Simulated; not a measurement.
Input file for the program: R-CCSD(T)/aug-cc-pVDZ on C3H6 (SMILES C=CC).

Input:
```yaml
crystal:
  periodic: [false, false, false]
  atoms:
    - {symbol: C, position_ang: [1.41431267, -0.02724063, 3.78816110]}
    - {symbol: C, position_ang: [0.26373018, 0.54534597, 4.11860542]}
    - {symbol: C, position_ang: [-1.01518493, -0.18183879, 4.38251537]}
    - {symbol: H, position_ang: [1.50439024, -1.10361370, 3.69179026]}
    - {symbol: H, position_ang: [2.30680346, 0.55555344, 3.60094598]}
    - {symbol: H, position_ang: [0.22282692, 1.62846514, 4.20149203]}
    - {symbol: H, position_ang: [-1.79284456, 0.12836891, 3.67837786]}
    - {symbol: H, position_ang: [-0.88676239, -1.26139519, 4.29339334]}
    - {symbol: H, position_ang: [-1.39246076, 0.03830152, 5.38512996]}
basis:
  gaussian:
    orbitals: aug-cc-pVDZ
magnetization: {spin_polarized: false}
correlation: {method: ccsd_t, electrons: outside_noble_gas}
scf: {lower_state_search: off}
```

It printed:

```
WARN dft: RAYON_NUM_THREADS=1 ignored (pool sized by the plan → 1); use --threads N
Functional definition: HF
these checks for a lower state are left out or cut short: stability, starts, cluster_reference, orbital_swaps, neighbouring_geometries, increment
integrals: 0.24 GiB planned
1218 factors; integrals over basis functions are off by at most 7.1e-4 eV
mean field: 0.27 GiB planned
mean field evaluation 1: about -3183.1274 eV, gradient 3.2e1 eV
mean field evaluation 2: about -3183.1275 eV, gradient 3.2e1 eV
mean field evaluation 4: about -3186.0588 eV, gradient 2.8e0 eV
mean field evaluation 8: about -3186.0905 eV, gradient 9.7e-5 eV
mean field -3186.09051260 eV, -117.0866667283 hartree, gradient 1.8e-6 eV, S^2 0.000000; 0 other end points of the search recorded, 0 dependent functions left out
3 core orbitals not correlated
reference -3186.09051260 eV, -117.0866667283 hartree; 9, 9 occupied and 111, 111 virtual orbitals, 1218 factors
second order -11.76813818 eV of doubles, -0.00000000 eV of singles
coupled cluster: 0.67 GiB planned
cycle   1  -12.48004291 eV  change   -7.1e-1 eV  update   7.3e-2
cycle   2  -12.83292086 eV  change   -3.5e-1 eV  update   2.4e-2
cycle   3  -12.88582317 eV  change   -5.3e-2 eV  update   9.1e-3
cycle   4  -12.88633190 eV  change   -5.1e-4 eV  update   2.9e-3
cycle   5  -12.88673276 eV  change   -4.0e-4 eV  update   8.2e-4
cycle   6  -12.88668744 eV  change    4.5e-5 eV  update   2.4e-4
cycle   7  -12.88668453 eV  change    2.9e-6 eV  update   6.5e-5
cycle   8  -12.88669897 eV  change   -1.4e-5 eV  update   2.6e-5
cycle   9  -12.88669285 eV  change    6.1e-6 eV  update   8.7e-6
perturbative correction -0.45355034 eV, -0.0166676677 hartree
Total energy: -3199.43075580 eV, -117.5769116234 hartree
Checks for a lower state left out: stability, starts, cluster_reference, orbital_swaps, neighbouring_geometries, increment
```

The run converged.

Cost: very roughly 8 core-seconds.
